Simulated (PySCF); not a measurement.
PySCF input (M06-2X/def2-TZVPD):

```python
from pyscf import gto, scf, dft

mol = gto.M(
    atom='''
    Na   -0.00000000   -0.00000000   -1.43481058
    Cl    0.00000000    0.00000000    0.92840684
    ''',
    basis='def2-tzvpd',
    charge=-1,
    spin=1,
    symmetry='C2v',
    verbose=4,
)

mf = dft.UKS(mol, xc='m062x').density_fit(auxbasis='def2-universal-jkfit')
mf.grids.level = 4
mf.conv_tol = 1e-9
mf.max_cycle = 100
mf.max_memory = 1500
mf.kernel()
if not mf.converged:
    mf = mf.newton()
    mf.kernel(mf.make_rdm1())
mf.analyze()
```

Part of the output, from the last SCF cycle to the first 21 beta orbitals:

```
Extra cycle  E= -622.556734316758  delta_E= -1.07e-11  |g|= 8.52e-07  |ddm|= 2.97e-05
converged SCF energy = -622.556734316758  <S^2> = 0.75067423  2S+1 = 2.0006741
**** SCF Summaries ****
Total Energy =                        -622.556734316758366
Nuclear Repulsion Energy =              41.873480452780342
One-electron Energy =                 -953.373470266927029
Two-electron Energy =                  288.943255497388407
Two-electron Coulomb Energy =          331.793814866361117
DFT Exchange-Correlation Energy =      -42.850559368972732
HOMO-LUMO gap [eV] =                     1.846221677044195
Wave-function symmetry = A1
alpha occupancy for each irrep:     A1   A2   B1   B2
                                     9    0    3    3
beta  occupancy for each irrep:     A1   A2   B1   B2
                                     8    0    3    3
**** MO energy ****
alpha MO #1 (A1 #1), energy= -102.387219621065 occ= 1
alpha MO #2 (A1 #2), energy= -38.9945113986352 occ= 1
alpha MO #3 (A1 #3), energy= -9.55039900236143 occ= 1
alpha MO #4 (A1 #4), energy= -7.26962012870036 occ= 1
alpha MO #5 (B1 #1), energy= -7.26911432778631 occ= 1
alpha MO #6 (B2 #1), energy= -7.26911432778631 occ= 1
alpha MO #7 (A1 #5), energy= -2.24841032501941 occ= 1
alpha MO #8 (A1 #6), energy= -1.12645313054628 occ= 1
alpha MO #9 (B1 #2), energy= -1.12630822401515 occ= 1
alpha MO #10 (B2 #2), energy= -1.12630822401514 occ= 1
alpha MO #11 (A1 #7), energy= -0.650437538742832 occ= 1
alpha MO #12 (A1 #8), energy= -0.174518110114885 occ= 1
alpha MO #13 (B1 #3), energy= -0.159588660163484 occ= 1
alpha MO #14 (B2 #3), energy= -0.159588660163486 occ= 1
alpha MO #15 (A1 #9), energy= 0.00917155875498565 occ= 1
alpha MO #16 (B1 #4), energy= 0.0921983844265668 occ= 0
alpha MO #17 (B2 #4), energy= 0.092198384426565 occ= 0
alpha MO #18 (A1 #10), energy= 0.0976865822588344 occ= 0
alpha MO #19 (B1 #5), energy= 0.149845652832013 occ= 0
alpha MO #20 (B2 #5), energy= 0.14984565283201 occ= 0
alpha MO #21 (A1 #11), energy= 0.152634360996732 occ= 0
alpha MO #22 (A1 #12), energy= 0.181257037980388 occ= 0
alpha MO #23 (A1 #13), energy= 0.19048950463161 occ= 0
alpha MO #24 (B1 #6), energy= 0.215803158658366 occ= 0
alpha MO #25 (B2 #6), energy= 0.215803158658366 occ= 0
alpha MO #26 (B1 #7), energy= 0.315296504697509 occ= 0
alpha MO #27 (B2 #7), energy= 0.315296504697507 occ= 0
alpha MO #28 (A2 #1), energy= 0.316346159133073 occ= 0
alpha MO #29 (A1 #14), energy= 0.316346920981274 occ= 0
alpha MO #30 (A1 #15), energy= 0.323754626173572 occ= 0
alpha MO #31 (A1 #16), energy= 0.35813638774022 occ= 0
alpha MO #32 (B1 #8), energy= 0.36354023324933 occ= 0
alpha MO #33 (B2 #8), energy= 0.363540233249328 occ= 0
alpha MO #34 (A1 #17), energy= 0.416127191855051 occ= 0
alpha MO #35 (A2 #2), energy= 0.41612732968295 occ= 0
alpha MO #36 (A1 #18), energy= 0.420849218368749 occ= 0
alpha MO #37 (B1 #9), energy= 0.499828612267343 occ= 0
alpha MO #38 (B2 #9), energy= 0.499828612267343 occ= 0
alpha MO #39 (A1 #19), energy= 0.52374440519883 occ= 0
alpha MO #40 (B1 #10), energy= 0.735318234350103 occ= 0
alpha MO #41 (B2 #10), energy= 0.735318234350103 occ= 0
alpha MO #42 (A1 #20), energy= 0.833336271079023 occ= 0
alpha MO #43 (A2 #3), energy= 0.864404951940437 occ= 0
alpha MO #44 (A1 #21), energy= 0.864442686423111 occ= 0
alpha MO #45 (B1 #11), energy= 0.866594512207092 occ= 0
alpha MO #46 (B2 #11), energy= 0.866594512207092 occ= 0
alpha MO #47 (A1 #22), energy= 0.898781786951936 occ= 0
alpha MO #48 (A1 #23), energy= 1.16671671619611 occ= 0
alpha MO #49 (A1 #24), energy= 1.23637179758812 occ= 0
alpha MO #50 (A2 #4), energy= 1.23637224941374 occ= 0
alpha MO #51 (B1 #12), energy= 1.23835993239015 occ= 0
alpha MO #52 (B2 #12), energy= 1.23835993239015 occ= 0
alpha MO #53 (A1 #25), energy= 1.32192390261922 occ= 0
alpha MO #54 (B1 #13), energy= 1.44182861560508 occ= 0
alpha MO #55 (B2 #13), energy= 1.44182861560508 occ= 0
alpha MO #56 (A1 #26), energy= 1.47725324085392 occ= 0
alpha MO #57 (A1 #27), energy= 2.17849946280517 occ= 0
alpha MO #58 (A2 #5), energy= 2.17858476022739 occ= 0
alpha MO #59 (B1 #14), energy= 2.20790401072662 occ= 0
alpha MO #60 (B2 #14), energy= 2.20790401072662 occ= 0
alpha MO #61 (A1 #28), energy= 2.27085386929235 occ= 0
alpha MO #62 (A2 #6), energy= 2.35574741277189 occ= 0
alpha MO #63 (A1 #29), energy= 2.35582052537557 occ= 0
alpha MO #64 (B1 #15), energy= 2.3577313331868 occ= 0
alpha MO #65 (B2 #15), energy= 2.35773133318681 occ= 0
alpha MO #66 (B1 #16), energy= 2.38212058744628 occ= 0
alpha MO #67 (B2 #16), energy= 2.38212058744628 occ= 0
alpha MO #68 (A1 #30), energy= 2.48788157025914 occ= 0
alpha MO #69 (B1 #17), energy= 2.54876092655003 occ= 0
alpha MO #70 (B2 #17), energy= 2.54876092655003 occ= 0
alpha MO #71 (A1 #31), energy= 2.73241644699596 occ= 0
alpha MO #72 (A1 #32), energy= 3.91458039375978 occ= 0
alpha MO #73 (A1 #33), energy= 5.96331213445763 occ= 0
alpha MO #74 (A2 #7), energy= 5.96331327326534 occ= 0
alpha MO #75 (B1 #18), energy= 5.98090300323689 occ= 0
alpha MO #76 (B2 #18), energy= 5.98090300323688 occ= 0
alpha MO #77 (A1 #34), energy= 6.04790699197368 occ= 0
alpha MO #78 (B1 #19), energy= 11.0886748935143 occ= 0
alpha MO #79 (B2 #19), energy= 11.0886748935143 occ= 0
alpha MO #80 (A1 #35), energy= 11.2291520677566 occ= 0
alpha MO #81 (A1 #36), energy= 25.1854511931491 occ= 0
beta  MO #1 (A1 #1), energy= -102.386735585513 occ= 1
beta  MO #2 (A1 #2), energy= -38.9931751450449 occ= 1
beta  MO #3 (A1 #3), energy= -9.55017622581729 occ= 1
beta  MO #4 (B1 #1), energy= -7.26881544738613 occ= 1
beta  MO #5 (B2 #1), energy= -7.26881544738613 occ= 1
beta  MO #6 (A1 #4), energy= -7.26874761656644 occ= 1
beta  MO #7 (A1 #5), energy= -2.24651470795522 occ= 1
beta  MO #8 (B1 #2), energy= -1.12590915041139 occ= 1
beta  MO #9 (B2 #2), energy= -1.12590915041138 occ= 1
beta  MO #10 (A1 #6), energy= -1.12489767614635 occ= 1
beta  MO #11 (A1 #7), energy= -0.648227093977805 occ= 1
beta  MO #12 (A1 #8), energy= -0.171338878882146 occ= 1
beta  MO #13 (B1 #3), energy= -0.158773454128387 occ= 1
beta  MO #14 (B2 #3), energy= -0.158773454128388 occ= 1
beta  MO #15 (A1 #9), energy= 0.0770189545358271 occ= 0
beta  MO #16 (A1 #10), energy= 0.140304212897338 occ= 0
beta  MO #17 (B1 #4), energy= 0.14311439828224 occ= 0
beta  MO #18 (B2 #4), energy= 0.143114398282236 occ= 0
beta  MO #19 (B1 #5), energy= 0.159649798959761 occ= 0
beta  MO #20 (B2 #5), energy= 0.159649798959761 occ= 0
beta  MO #21 (A1 #11), energy= 0.197454709801457 occ= 0
```
